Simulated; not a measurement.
A run for the program: R-wB97X-V/def2-TZVPPD on SiH4 (SMILES [SiH4]) with ghost functions, monomers drawn apart or pushed together. Files ending in .json are basis or fitting sets from the Basis Set Exchange.

Input:
```yaml
crystal:
  periodic: [false, false, false]
  atoms:
    - {symbol: Si, position_ang: [-0.01941855, 0.30518365, 0.28513973]}
    - {symbol: H, position_ang: [-1.49070414, 0.40063928, 0.41075647]}
    - {symbol: H, position_ang: [0.43566956, -1.01323627, 0.77953210]}
    - {symbol: H, position_ang: [0.61669308, 1.37665619, 1.08327955]}
    - {symbol: H, position_ang: [0.36471552, 0.45689561, -1.13688620]}
basis:
  gaussian:
    orbitals: def2-TZVPPD.json
    ghost_atoms:
      - {symbol: C, position_ang: [-0.72374797, -0.18279608, 4.51495234]}
      - {symbol: C, position_ang: [0.75631648, -0.34252143, 4.84860199]}
      - {symbol: H, position_ang: [-1.06509870, -0.96639973, 3.83562952]}
      - {symbol: H, position_ang: [-0.92216998, 0.77884477, 4.03753440]}
      - {symbol: H, position_ang: [-1.34192363, -0.23598271, 5.41324130]}
      - {symbol: H, position_ang: [0.95322995, -1.30350897, 5.32778936]}
      - {symbol: H, position_ang: [1.09636573, 0.44128243, 5.52822668]}
      - {symbol: H, position_ang: [1.37407405, -0.28998336, 3.95032535]}
hamiltonian:
  xc: {name: wB97X-V}
scf: {lower_state_search: off}
```

It printed:

```
WARN dft: RAYON_NUM_THREADS=1 ignored (pool sized by the plan → 1); use --threads N
Functional definition: wB97X-V
these checks for a lower state are left out or cut short: stability, starts, cluster_reference, orbital_swaps, neighbouring_geometries, increment
integrals: 0.26 GiB planned
1175 factors; their error is unknown
integrals: 0.30 GiB planned
422 factors; integrals over basis functions are off by at most 1.9e-5 eV
mean field: 2.05 GiB planned
mean field evaluation 1: about -7941.2013 eV, gradient 5.9e0 eV
mean field evaluation 2: about -7941.3630 eV, gradient 1.4e0 eV
mean field evaluation 4: about -7941.3797 eV, gradient 2.6e-1 eV
mean field evaluation 8: about -7941.3845 eV, gradient 4.1e-3 eV
mean field -7941.38446307 eV, -291.8404961542 hartree, gradient 7.3e-6 eV, S^2 0.000000; 0 other end points of the search recorded, 0 dependent functions left out
reference -7941.38446119 eV, -291.8404960849 hartree; 9, 9 occupied and 283, 283 virtual orbitals, 1175 factors
Total energy: -7941.38446119 eV, -291.8404960849 hartree
Checks for a lower state left out: stability, starts, cluster_reference, orbital_swaps, neighbouring_geometries, increment
```

The run converged.

Cost: about 6 core-seconds (a rough figure).
